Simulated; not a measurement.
The input, for the program:

```yaml
crystal:
  periodic: [false, false, false]
  atoms:
    - {symbol: Si, position_ang: [0.000000, 0.000000, 0.000000]}
    - {symbol: F, position_ang: [0.000000, 0.000000, 5.136000]}
basis:
  gaussian: {orbitals: aug-cc-pVDZ}
total_charge: 1
magnetization: {spin_polarized: false}
correlation: {method: bccd_t, electrons: outside_noble_gas}
scf: {omitted_lower_state_checks: [cluster_reference]}
```

```sh
$ dft run in.yaml --threads 1 --pin off --events-out ev --progress --plain --max-ram 2393MiB
```

(1) Roughly how long does this take on 1 thread of Arm Neoverse V2, shared host, and how much host memory?

```
these checks for a lower state are left out or cut short: cluster_reference
489 factors; integrals over basis functions are off by at most 4.6e-4 eV
mean field evaluation 1: about -10537.3368 eV, gradient 7.8e1 eV
mean field evaluation 2: about -10537.3374 eV, gradient 7.8e1 eV
mean field evaluation 4: about -10538.5321 eV, gradient 7.1e1 eV
mean field evaluation 8: about -10222.8923 eV, gradient 1.3e2 eV
mean field evaluation 16: about -10549.7320 eV, gradient 2.4e-4 eV
mean field evaluation 32: about -10542.8475 eV, gradient 9.6e-1 eV
mean field evaluation 64: about -10549.5163 eV, gradient 1.1e-1 eV
mean field evaluation 96: about -10549.6501 eV, gradient 3.6e-1 eV
mean field evaluation 128: about -10549.7302 eV, gradient 5.3e-1 eV
mean field evaluation 160: about -10549.4185 eV, gradient 8.5e0 eV
...
mean field -10549.73201771 eV, -387.6955007858 hartree, gradient 1.9e-6 eV, S^2 0.000000; 13 other end points of the search recorded, 0 dependent functions left out; unrestricted orbitals would lower it
6 core orbitals not correlated: weight in the atoms' cores, before any rotation towards them, 1.000 or more for the frozen orbitals, at most 0.000 for the correlated occupied ones
reference -10549.73201771 eV, -387.6955007858 hartree; 5, 5 occupied and 39, 39 virtual orbitals, 489 factors
second order -13.76025922 eV of doubles, -0.00000000 eV of singles
...
cycle  11  -11.95116851 eV  change   -4.9e-2 eV  update   4.2e-3
cycle  12  -11.94937841 eV  change    1.8e-3 eV  update   4.3e-4
cycle  13  -11.95124736 eV  change   -1.9e-3 eV  update   1.8e-4
cycle  14  -11.94990014 eV  change    1.3e-3 eV  update   1.8e-4
cycle  15  -11.94941427 eV  change    4.9e-4 eV  update   6.1e-5
cycle  16  -11.94941876 eV  change   -4.5e-6 eV  update   2.3e-5
cycle  17  -11.94942242 eV  change   -3.7e-6 eV  update   1.1e-5
cycle  18  -11.94941374 eV  change    8.7e-6 eV  update   4.5e-6
cycle  19  -11.94940655 eV  change    7.2e-6 eV  update   1.9e-6
cycle  20  -11.94940723 eV  change   -6.9e-7 eV  update   8.6e-7
perturbative correction -1.60951926 eV, -0.0591487417 hartree
WARN: these amplitudes may be one of several solutions (largest doubles amplitude 0.83, level shift 15.02 eV)
Total energy: -10563.29094420 eV, -388.1937821438 hartree
Checks for a lower state left out: cluster_reference
```

The singles that turn the determinant into the Brueckner one have T1 = 0.057.

## Answers

(1) 2.1 s wall and 0.15 GiB.
